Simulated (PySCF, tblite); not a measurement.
Isomers of [C5H14P]+ (charge +1), one GFN2-xTB conformer each. Single-point energies are computed at PBE0/pcSseg-1 (PySCF, gas phase, no added dispersion term), electronic only.

```
           SMILES  GFN2-xTB relative energy (kJ/mol)
CC[C@H](C)[PH2+]C                               31.4
  C[PH2+]C(C)(C)C                               22.1
     CCC[PH+](C)C                                0.0
      CCC[PH2+]CC                               37.1
      CCCC[PH2+]C                               37.0
```

Conformers: `[CH3:1][CH2:2][C@H:3]([CH3:4])[PH2+:5][CH3:6]` (charge +1) with C1–C2–C3–C4 177°, C2–C3–P5–C6 54°; `[CH3:1][CH2:2][CH2:3][PH+:4]([CH3:5])[CH3:6]` (charge +1) with C1–C2–C3–P4 -56°, C2–C3–P4–C5 -52°; `[CH3:1][CH2:2][CH2:3][PH2+:4][CH2:5][CH3:6]` (charge +1) with C1–C2–C3–P4 -55°, C2–C3–P4–C5 -163°, C3–P4–C5–C6 -179°; `[CH3:1][CH2:2][CH2:3][CH2:4][PH2+:5][CH3:6]` (charge +1) with C1–C2–C3–C4 -175°, C2–C3–C4–P5 -52°, C3–C4–P5–C6 -164°.

**Question.** What does PBE0/pcSseg-1 give for the same structures?

**Answer.** 
```json
{"SMILES": "CCC[PH+](C)C", "PBE0/pcSseg-1 E (Eh)": "-539.67261", "PBE0/pcSseg-1 (kJ/mol)": "0.0", "GFN2-xTB (kJ/mol)": "0.0", "point group": "C1"}
{"SMILES": "C[PH2+]C(C)(C)C", "PBE0/pcSseg-1 E (Eh)": "-539.65536", "PBE0/pcSseg-1 (kJ/mol)": "45.3", "GFN2-xTB (kJ/mol)": "22.1", "point group": "Cs"}
{"SMILES": "CC[C@H](C)[PH2+]C", "PBE0/pcSseg-1 E (Eh)": "-539.65135", "PBE0/pcSseg-1 (kJ/mol)": "55.8", "GFN2-xTB (kJ/mol)": "31.4", "point group": "C1"}
{"SMILES": "CCC[PH2+]CC", "PBE0/pcSseg-1 E (Eh)": "-539.64958", "PBE0/pcSseg-1 (kJ/mol)": "60.5", "GFN2-xTB (kJ/mol)": "37.1", "point group": "C1"}
{"SMILES": "CCCC[PH2+]C", "PBE0/pcSseg-1 E (Eh)": "-539.64944", "PBE0/pcSseg-1 (kJ/mol)": "60.8", "GFN2-xTB (kJ/mol)": "37.0", "point group": "C1"}
```

Both levels put the same isomer lowest; measured from each level's own lowest isomer, the values differ by up to 24.4 kJ/mol (CC[C@H](C)[PH2+]C: 31.4 against 55.8). Neighbours under 21 kJ/mol apart (C[PH2+]C(C)(C)C and CC[C@H](C)[PH2+]C; CC[C@H](C)[PH2+]C and CCC[PH2+]CC; CCC[PH2+]CC and CCCC[PH2+]C) can change places with a better method, another conformer or zero-point energy.

**Question.** Which frontier levels and rotational constants go with these structures?

**Answer.** 
| SMILES | HOMO (eV, PBE0/pcSseg-1) | LUMO (eV) | A, B, C (MHz) |
| --- | --- | --- | --- |
| CCC[PH+](C)C | -13.68 | -3.77 | 4397, 1677, 1463 |
| C[PH2+]C(C)(C)C | -13.90 | -4.26 | 3746, 1949, 1843 |
| CC[C@H](C)[PH2+]C | -13.83 | -4.23 | 2959, 2243, 1631 |
| CCC[PH2+]CC | -13.78 | -4.28 | 7763, 1175, 1082 |
| CCCC[PH2+]C | -13.20 | -4.31 | 7856, 1123, 1039 |

**Question.** What happens when harmonic zero-point energies from GFN2-xTB frequencies are added?

**Answer.** 
```json
{"SMILES": "CCC[PH+](C)C", "ZPE (kJ/mol)": "460.7", "electronic (kJ/mol)": "0.0", "with ZPE (kJ/mol)": "0.0"}
{"SMILES": "C[PH2+]C(C)(C)C", "ZPE (kJ/mol)": "457.7", "electronic (kJ/mol)": "45.3", "with ZPE (kJ/mol)": "42.3"}
{"SMILES": "CC[C@H](C)[PH2+]C", "ZPE (kJ/mol)": "460.3", "electronic (kJ/mol)": "55.8", "with ZPE (kJ/mol)": "55.4"}
{"SMILES": "CCC[PH2+]CC", "ZPE (kJ/mol)": "461.4", "electronic (kJ/mol)": "60.5", "with ZPE (kJ/mol)": "61.2"}
{"SMILES": "CCCC[PH2+]C", "ZPE (kJ/mol)": "460.8", "electronic (kJ/mol)": "60.8", "with ZPE (kJ/mol)": "60.9"}
```

The zero-point energies span 3.7 kJ/mol. The lowest isomer stays, but the order above it changes.

**Question.** As an exercise, what shares would exp(−E/RT) give at 1000 K from these electronic energies alone (no entropy, no degeneracies)?

**Answer.** RT = 8.314 kJ/mol: CCC[PH+](C)C 99.3 %, C[PH2+]C(C)(C)C 0.4 %, CC[C@H](C)[PH2+]C 0.1 %, CCC[PH2+]CC 0.1 %, CCCC[PH2+]C 0.1 %.

Wall-clock times with 20 atoms in the input, where recorded: PBE0/pcSseg-1 NMR shielding in PySCF (5 runs), 20 to 95 s each. They ran on one thread of Arm Neoverse N1 or Arm Neoverse V2 (where recorded). Some hosts were shared with other jobs.
